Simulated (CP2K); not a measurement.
# PM6 run of C2H2F4 (1,1,2,2-tetrafluoroethane)

What is the vertical electron affinity of C2H2F4 (1,1,2,2-tetrafluoroethane) at PM6? 

The calculation is run with CP2K 2026.2.

1 further run of the same task is left out (set aside as unsound or not needed).

## Step 1: Starting point

The species is C2H2F4 (8 atoms), meant as a singlet with charge 0. As SMILES, `FC(F)C(F)F`. The coordinates come from a GFN2-xTB relaxation. This is one conformer, not always the lowest.

Bond lengths: F1–C2 1.346 Å, C2–F3 1.345 Å, C2–C4 1.541 Å, C4–F5 1.346 Å, C4–F6 1.346 Å, C2–H7 1.101 Å, C4–H8 1.101 Å. Some angles: F1–C2–F3 107.1°, F1–C2–C4 109.4°, F3–C2–C4 109.4°, C2–C4–F5 109.5°, C2–C4–F6 109.4°, F5–C4–F6 107.1°, F1–C2–H7 109.2°, F3–C2–H7 109.3°, C4–C2–H7 112.2°, C2–C4–H8 112.2°.

## Step 2: Energy and forces at PM6

molecule.pdb reads:

```
HETATM    1 F    MOL A   1      -0.614  -1.061   1.262  1.00  0.00           F
HETATM    2 C    MOL A   1      -0.552   0.069   0.533  1.00  0.00           C
HETATM    3 F    MOL A   1      -1.744   0.215  -0.073  1.00  0.00           F
HETATM    4 C    MOL A   1       0.552  -0.069  -0.533  1.00  0.00           C
HETATM    5 F    MOL A   1       1.745  -0.214   0.073  1.00  0.00           F
HETATM    6 F    MOL A   1       0.613   1.060  -1.263  1.00  0.00           F
HETATM    7 H    MOL A   1      -0.378   0.924   1.204  1.00  0.00           H
HETATM    8 H    MOL A   1       0.379  -0.925  -1.203  1.00  0.00           H
END
```

mol.inp reads:

```
&GLOBAL
  PROJECT mol
  RUN_TYPE ENERGY_FORCE
  PRINT_LEVEL MEDIUM
&END GLOBAL
&FORCE_EVAL
  METHOD QS
  &DFT
    &QS
      METHOD PM6
      EPS_DEFAULT 1.0E-10
      &SE
        &COULOMB
          CUTOFF [angstrom] 50
          RC_RANGE [angstrom] 0
        &END COULOMB
        &EXCHANGE
          CUTOFF [angstrom] 50
          RC_RANGE [angstrom] 0
        &END EXCHANGE
      &END SE
    &END QS
    &POISSON
      PERIODIC NONE
      POISSON_SOLVER ANALYTIC
    &END POISSON
    &SCF
      SCF_GUESS ATOMIC
      EPS_SCF 1.0E-07
      MAX_SCF 100
      &DIAGONALIZATION
        ALGORITHM STANDARD
      &END DIAGONALIZATION
      &MIXING
        METHOD DIRECT_P_MIXING
        ALPHA 0.4
      &END MIXING
    &END SCF
    ! extra output
    &PRINT
      &MOMENTS
        PERIODIC F
        REFERENCE COM
        MAX_MOMENT 1
      &END MOMENTS
      &MO ON
        ENERGIES T
        OCCUPATION_NUMBERS T
        NDIGITS 6
        &EACH
          QS_SCF 0
        &END EACH
        ADD_LAST NUMERIC
      &END MO
      &HIRSHFELD OFF
      &END HIRSHFELD
    &END PRINT
  &END DFT
  &SUBSYS
    &CELL
      ABC 19.5 18.1 18.5
      PERIODIC NONE
    &END CELL
    &TOPOLOGY
      COORD_FILE_NAME molecule.pdb
      COORD_FILE_FORMAT PDB
      CONN_FILE_FORMAT OFF
      &CENTER_COORDINATES
      &END CENTER_COORDINATES
    &END TOPOLOGY
  &END SUBSYS
  &PRINT
    &FORCES ON
    &END FORCES
  &END PRINT
&END FORCE_EVAL
```

Command:

```bash
OMP_NUM_THREADS=1 cp2k.psmp mol.inp > mol.out
```

What it wrote:

```text
CP2K| version string:                                       CP2K version 2026.2
[...]
 GLOBAL| Method name                                                        CP2K
[...]
 GLOBAL| Run type                                                   ENERGY_FORCE
[...]
                             - Atoms:                                          8
[...]
                             - Spherical basis functions:                     26
[...]
 Number of electrons:                                                         38
[...]
     1 P_Mix/Diag. 0.40E+00    0.0     0.64845707       -73.4186392796 -7.34E+01
[...]
    18 DIIS/Diag.  0.24E-07    0.0     0.00000003       -79.2693697256 -5.68E-14
  *** SCF run converged in    18 steps ***
  Core-core repulsion energy [eV]:                           3575.86654704618013
  Core Hamiltonian energy [eV]:                             -3592.75236977491841
  Two-electron integral energy [eV]:                        -4280.28684988562054
  Electronic energy [eV]:                                   -5732.89579471772868
  Total energy [eV]:                                        -2157.02924767154855
  Atomic reference energy [eV]:                              2148.14369858954615
  Heat of formation [kcal/mol]:                              -204.90564585284574
[...]
 SE_DIPOLE| Moment [Debye]          0.00106215      -0.00078598      -0.00017751
 SE_DIPOLE| Derivative [a.u.]       0.00000000       0.00000000       0.00000000
 ENERGY| Total FORCE_EVAL ( QS ) energy [hartree]            -79.269369725635414
 FORCES| Atomic forces [hartree/bohr]
 FORCES|   Atom     x               y               z               |f|
 FORCES|      1 -9.51888621E-03 -4.85540491E-03 -1.44797361E-03   1.07833566E-02
 FORCES|      2  1.07472261E-02  1.32488187E-02  4.65255606E-03   1.76827696E-02
 FORCES|      3 -7.04877892E-03 -8.29216724E-03  1.93828829E-03   1.10545142E-02
 FORCES|      4 -1.01714222E-02 -1.35642112E-02 -4.29713316E-03   1.74903119E-02
 FORCES|      5  6.43731883E-03  8.40931028E-03 -2.20350488E-03   1.08171626E-02
 FORCES|      6  9.56865578E-03  5.05488809E-03  1.34362978E-03   1.09048800E-02
 FORCES|      7 -2.14496697E-03  7.36427661E-03  8.80082271E-03   1.16742423E-02
 FORCES|      8  2.13085360E-03 -7.36551025E-03 -8.78668520E-03   1.16617801E-02
 FORCES| Sum    -2.63677968E-16  1.11022302E-16 -1.11022302E-16
 FORCES| Total atomic force                                       3.06884301E-16
[...]
```

It took 0.46 s on 1 thread of Arm Neoverse N1, shared host; peak memory 0.14 GiB.

## Step 3: The doublet anion, same level

molecule.pdb is that of step 2.

gas.inp reads:

```
&GLOBAL
    PROJECT_NAME gas
    RUN_TYPE ENERGY_FORCE
    PRINT_LEVEL MEDIUM
&END GLOBAL

&FORCE_EVAL
    METHOD Quickstep
    &DFT
        CHARGE -1
        MULTIPLICITY 2
        SPIN_POLARIZED T
        &QS
            METHOD PM6
            EPS_DEFAULT 1.0E-10
            &SE
                &COULOMB
                    CUTOFF [angstrom] 50
                    RC_RANGE [angstrom] 0
                &END COULOMB
                &EXCHANGE
                    CUTOFF [angstrom] 50
                    RC_RANGE [angstrom] 0
                &END EXCHANGE
            &END SE
        &END QS
        &POISSON
            PERIODIC NONE
            POISSON_SOLVER ANALYTIC
        &END POISSON
        &SCF
            SCF_GUESS ATOMIC
            EPS_SCF 1.0E-07
            MAX_SCF 40
            &OT
                MINIMIZER DIIS
                PRECONDITIONER FULL_ALL
            &END OT
            &OUTER_SCF
                EPS_SCF 1.0E-07
                MAX_SCF 10
            &END OUTER_SCF
        &END SCF
        &PRINT
            &MOMENTS
                PERIODIC F
                REFERENCE COM
                MAX_MOMENT 1
            &END MOMENTS
            &MO_CUBES
                NLUMO 5
                NHOMO -1
                WRITE_CUBE F
            &END MO_CUBES
            &HIRSHFELD OFF
            &END HIRSHFELD
        &END PRINT
    &END DFT
    &SUBSYS
        &CELL
            ABC 19.5 18.1 18.5
            PERIODIC NONE
        &END CELL
        &TOPOLOGY
            COORD_FILE_NAME molecule.pdb
            COORD_FILE_FORMAT PDB
            CONN_FILE_FORMAT OFF
            &CENTER_COORDINATES
            &END CENTER_COORDINATES
        &END TOPOLOGY
    &END SUBSYS
    &PRINT
        &FORCES ON
        &END FORCES
    &END PRINT
&END FORCE_EVAL
```

Command:

```bash
OMP_NUM_THREADS=1 cp2k.psmp -i gas.inp -o gas.out
```

What it wrote:

```text
CP2K| version string:                                       CP2K version 2026.2
[...]
 GLOBAL| Method name                                                        CP2K
[...]
 GLOBAL| Run type                                                   ENERGY_FORCE
[...]
                             - Atoms:                                          8
[...]
                             - Spherical basis functions:                     26
[...]
 Number of electrons:                                                         20
[...]
     1 OT DIIS     0.15E+00    0.0     0.17798127       -73.2827086517 -7.33E+01
[...]
     8 OT DIIS     0.15E+00    0.0     0.00000009       -79.2428051893 -1.11E-11
  *** SCF run converged in     8 steps ***
  Core-core repulsion energy [eV]:                           3575.86654704618013
  Core Hamiltonian energy [eV]:                             -3665.90844876481651
  Two-electron integral energy [eV]:                        -4132.52897631664382
  Electronic energy [eV]:                                   -5732.17293692313888
  Total energy [eV]:                                        -2156.30638987695829
  Atomic reference energy [eV]:                              2148.14369858954615
  Heat of formation [kcal/mol]:                              -188.23614778431241
[...]
 SE_DIPOLE| Moment [Debye]          0.00731616      -0.00169556       0.00127215
 SE_DIPOLE| Derivative [a.u.]       0.00000000       0.00000000       0.00000000
 *** WARNING in qs_scf_post_se.F:140 :: Printing of MO cube files not ***
 *** implemented for Semi-Empirical method.                           ***
 ENERGY| Total FORCE_EVAL ( QS ) energy [hartree]            -79.242805189337943
 FORCES| Atomic forces [hartree/bohr]
 FORCES|   Atom     x               y               z               |f|
 FORCES|      1 -1.74325937E-02 -2.20322034E-02  2.39814903E-02   3.69381264E-02
 FORCES|      2 -1.39630664E-02  1.58047802E-02  2.78691883E-02   3.49492483E-02
 FORCES|      3 -3.74314147E-02  6.93006790E-05  7.02416226E-04   3.74380688E-02
 FORCES|      4  1.44368794E-02 -1.60766702E-02 -2.75197685E-02   3.49888621E-02
 FORCES|      5  3.69971948E-02  3.04705640E-05 -9.05100505E-04   3.70082769E-02
 FORCES|      6  1.74227633E-02  2.22027168E-02 -2.41237241E-02   3.71277171E-02
 FORCES|      7 -6.22634759E-03  2.53380997E-03  7.61748854E-03   1.01594158E-02
 FORCES|      8  6.19658487E-03 -2.53220459E-03 -7.62199017E-03   1.01441835E-02
 FORCES| Sum    -2.69229083E-15  1.11022302E-16 -1.99840144E-15
 FORCES| Total atomic force                                       3.35475248E-15
[...]
```

It took 2.5 s on 1 thread of Arm Neoverse N1, shared host; peak memory 0.14 GiB.

## Step 4: Summary of results

At PM6:

| quantity | value |
| --- | --- |
| singlet C2H2F4: total energy | -79.26937 Eh |
| singlet C2H2F4: dipole moment | 0.00 D |
| singlet C2H2F4: HOMO energy | -13.06 eV |
| singlet C2H2F4: heat of formation at this unrelaxed shape | -204.9 kcal/mol |
| singlet C2H2F4: largest force on an atom | 0.909 eV/Å |
| doublet anion: total energy | -79.24281 Eh |
| doublet anion: heat of formation at this unrelaxed shape | -188.2 kcal/mol |
| doublet anion: largest force on an atom | 1.925 eV/Å |
| vertical electron affinity (to the doublet anion) | -0.723 eV |

What this shows: The anion lies 0.72 eV (69.7 kJ/mol) above the neutral: the electron isn't bound at this level. The largest force (singlet C2H2F4) is 0.91 eV/Å: the shape isn't a stationary point for this species at this level.
